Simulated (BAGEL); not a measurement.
# SO2 (sulfur dioxide) at FCI/STO-3G (density fitting with qzvpp-jkfit)

Aim: the vertical ionisation energy of SO2 (sulfur dioxide) at FCI/STO-3G (density fitting with qzvpp-jkfit), from 2 runs. 

The results are computed with BAGEL 1.2.2.

8 further runs of the same task are left out: 4 that didn't finish, 4 set aside as unsound or not needed.

### Step 1. Starting point

SO2: 3 atoms, total charge 0, spin state singlet. As SMILES, `O=S=O`. The shape is that of a GFN2-xTB optimisation.

Bond lengths: O1–S2 1.434 Å, S2–O3 1.434 Å. Angles: O1–S2–O3 116.4°.

### Step 2. A single-point energy at FCI/STO-3G (density fitting with qzvpp-jkfit)

File calc.json:

```json
{ "bagel": [

{
  "title": "molecule",
  "basis": "sto-3g",
  "df_basis": "qzvpp-jkfit",
  "angstrom": true,
  "geometry": [
    { "atom": "O", "xyz": [   -0.970250,    0.629650,   -0.459050 ] },
    { "atom": "S", "xyz": [    0.280030,    0.371410,    0.194090 ] },
    { "atom": "O", "xyz": [    0.690220,   -1.001060,    0.264960 ] }
  ]
},
{
  "title": "hf"
},
{
  "title": "fci",
  "nstate": 1,
  "ncore": 7
}

]}
```

The run is started by

```bash
$ BAGEL_NUM_THREADS=1 BAGEL calc.json > calc.out
```

Log:

```text
* using 1 threads per process

  ===============================================================
  ===============================================================

  *** Geometry ***

  { "atom" : "O", "xyz" : [     -1.833507,      1.189866,     -0.867479 ] },
  { "atom" : "S", "xyz" : [      0.529180,      0.701863,      0.366777 ] },
  { "atom" : "O", "xyz" : [      1.304327,     -1.891729,      0.500702 ] },

  Number of auxiliary basis functions:      282

  Since a DF basis is specified, we compute 2- and 3-index integrals:
    o Being stored without compression. Storage requirement is 0.001 GB

  Number of basis functions:       19
  Number of electrons      :       32

    * METHOD: MOLECULE                             0.04

  *** RHF ***

  === Nuclear Repulsion ===
   108.3565788854

      * DIIS with orbital gradients will be used.

  === RHF iteration (sto-3g) ===
      0       -540.44634940          0.03638309           0.00
      1       -540.58804224          0.01363540           0.00
      2       -540.60711470          0.00129794           0.00
      3       -540.60757965          0.00014365           0.00
      4       -540.60758727          0.00005548           0.00
      5       -540.60758768          0.00003714           0.00
      6       -540.60758793          0.00000858           0.00
      7       -540.60758795          0.00000096           0.00
      8       -540.60758795          0.00000021           0.00
      9       -540.60758795          0.00000009           0.00
     10       -540.60758795          0.00000004           0.00
     11       -540.60758795          0.00000002           0.00
     12       -540.60758795          0.00000002           0.00
     13       -540.60758795          0.00000001           0.00
    * SCF iteration converged.

    * Permanent dipole moment:
           (   -0.415392,    -0.551098,    -0.287927) a.u.

    * METHOD: HF                                   0.07

  ---------------------------
        FCI calculation
  ---------------------------

  Performs exactly the same way as Knowles & Handy 1984 CPL

  o alpha-beta strings
      length:           440
  o size of the space
      determinant space:  48400
      spin-adapted space: 15730

  o single displacement lists (alpha)
      length:          7920
  o single displacement lists (beta)
      length:          7920

     guess   0:   closed 111111111...         open ............

  === FCI iteration ===

      0  0      -540.60758795     2.54e-03      0.07
      1  0      -540.76563552     1.45e-03      0.07
      2  0      -540.80406197     7.80e-04      0.07
      3  0      -540.81349407     4.30e-04      0.07
      4  0      -540.81650105     2.30e-04      0.06
      5  0      -540.81750855     1.16e-04      0.07
      6  0      -540.81775733     5.43e-05      0.07
      7  0      -540.81780267     2.93e-05      0.07
      8  0      -540.81781321     1.31e-05      0.07
      9  0      -540.81781602     5.70e-06      0.07
     10  0      -540.81781658     2.57e-06      0.07
     11  0      -540.81781670     1.17e-06      0.07
     12  0      -540.81781672     5.59e-07      0.07
     13  0      -540.81781673     2.78e-07      0.07
     14  0      -540.81781673     1.34e-07      0.07
     15  0      -540.81781673     7.33e-08      0.07
     16  0      -540.81781673     3.66e-08      0.07
     17  0      -540.81781673     1.54e-08      0.07
     18  0      -540.81781673     6.27e-09      0.07
     19  0      -540.81781673     3.40e-09      0.07
    ** throwing out 1 trial vectors **
     20  0      -540.81781673     1.69e-09      0.07
    ** throwing out 1 trial vectors **
     21  0      -540.81781673     8.49e-10      0.07
    ** throwing out 1 trial vectors **
     22  0      -540.81781673     4.45e-10      0.07
    ** throwing out 1 trial vectors **
     23  0      -540.81781673     2.45e-10      0.07
    ** throwing out 1 trial vectors **
     24  0      -540.81781673     1.23e-10      0.07
    ** throwing out 1 trial vectors **
     25  0 *    -540.81781673     6.38e-11      0.07

     * ci vector, state   0, <S^2> = -0.0000
       222222222...    -0.8972160786
       22222222.2..     0.2917045888
       2222a2222b..     0.0872977271
       2222b2222a..     0.0872977271
       222222b2aba.     0.0687128301
       222222a2bab.     0.0687128301
       2222222aba.b     0.0624783102
       2222222bab.a     0.0624783102
       2222222a2.b.     0.0554070046
       2222222b2.a.     0.0554070046
       222222b2baa.     0.0532119973
       222222a2abb.     0.0532119973
       2222.22222..     0.0514252026

    * METHOD: FCI                                  1.85

  ===============================================================
```

Wall time 2.1 s (1 thread of Arm Neoverse V2, shared host); peak memory 0.12 GiB.

### Step 3. The doublet cation, same level

File fci.json:

```json
{ "bagel": [

{
  "title": "molecule",
  "basis": "sto-3g",
  "df_basis": "qzvpp-jkfit",
  "angstrom": true,
  "geometry": [
    { "atom": "O", "xyz": [      -0.970250,       0.629650,      -0.459050 ] },
    { "atom": "S", "xyz": [       0.280030,       0.371410,       0.194090 ] },
    { "atom": "O", "xyz": [       0.690220,      -1.001060,       0.264960 ] }
  ]
},

{
  "title": "hf",
  "charge": 2
},

{
  "title": "fci",
  "nstate": 1,
  "charge": 1,
  "ncore": 7,
  "nspin": 1
}

]}
```

The run is started by

```bash
$ BAGEL_NUM_THREADS=1 BAGEL fci.json > fci.out
```

Log:

```text
* using 1 threads per process

  ===============================================================
  ===============================================================

  *** Geometry ***

  { "atom" : "O", "xyz" : [     -1.833507,      1.189866,     -0.867479 ] },
  { "atom" : "S", "xyz" : [      0.529180,      0.701863,      0.366777 ] },
  { "atom" : "O", "xyz" : [      1.304327,     -1.891729,      0.500702 ] },

  Number of auxiliary basis functions:      282

  Since a DF basis is specified, we compute 2- and 3-index integrals:
    o Being stored without compression. Storage requirement is 0.001 GB

  Number of basis functions:       19
  Number of electrons      :       32

    * METHOD: MOLECULE                             0.04

  *** RHF ***

  === Nuclear Repulsion ===
   108.3565788854

      * DIIS with orbital gradients will be used.

  === RHF iteration (sto-3g) ===
      0       -539.41519350          0.03723929           0.00
      1       -539.50978794          0.02766869           0.00
      2       -539.57533732          0.00290669           0.00
[... 25 lines of this table left out ...]
     28       -539.57813602          0.00000001           0.00
    * SCF iteration converged.

    * Permanent dipole moment:
           (   -0.328599,    -0.435893,    -0.227761) a.u.

    * METHOD: HF                                   0.12
[... 45 lines left out ...]
    ** throwing out 1 trial vectors **
     29  0      -540.57930314     4.36e-09      0.17
    ** throwing out 1 trial vectors **
     30  0      -540.57930314     2.78e-09      0.16
    ** throwing out 1 trial vectors **
     31  0      -540.57930314     1.67e-09      0.16
    ** throwing out 1 trial vectors **
     32  0      -540.57930314     9.20e-10      0.16
    ** throwing out 1 trial vectors **
     33  0      -540.57930314     4.34e-10      0.16
    ** throwing out 1 trial vectors **
     34  0      -540.57930314     2.22e-10      0.16
    ** throwing out 1 trial vectors **
     35  0      -540.57930314     1.15e-10      0.16
    ** throwing out 1 trial vectors **
     36  0 *    -540.57930314     6.16e-11      0.15

     * ci vector, state   0, <S^2> = 0.7500
       22222222a...    -0.8487036281
       222222ba2a..    -0.1910362738
       222222.2a2..    -0.1873140358
       222a2222ab..     0.1499871409
       222b2222aa..    -0.1480899672
       222222aa2b..     0.1396610719
       2222a2222...    -0.1272856645
       22222222..a.    -0.0912959673
       2222222ba..a    -0.0832396009
       2222222.2.a.     0.0619387984
       2222222ab..a    -0.0615830207
       22222ab22a..     0.0555370819
       22222b22a..a     0.0545346860
       222.2222a2..    -0.0536104765
       2222b222a.a.    -0.0535334120
       22222a2a2.b.    -0.0527160635
       222222a2.b.a    -0.0518372972
       222222ab2a..    -0.0513752019

    * METHOD: FCI                                  5.99

  ===============================================================
```

Wall time 6.3 s (1 thread of Arm Neoverse V2, shared host); peak memory 0.21 GiB.

### Step 4. What came out

At FCI/STO-3G (density fitting with qzvpp-jkfit), 7 core orbitals frozen:

| quantity | value |
| --- | --- |
| singlet SO2: total energy | -540.81782 Eh |
| doublet cation: total energy | -540.57930 Eh |
| vertical ionisation energy (to the doublet cation) | 6.490 eV |

The vertical ionisation energy comes to 6.49 eV (626 kJ/mol). In a minimal basis such a difference can be off by several eV, whatever the method.
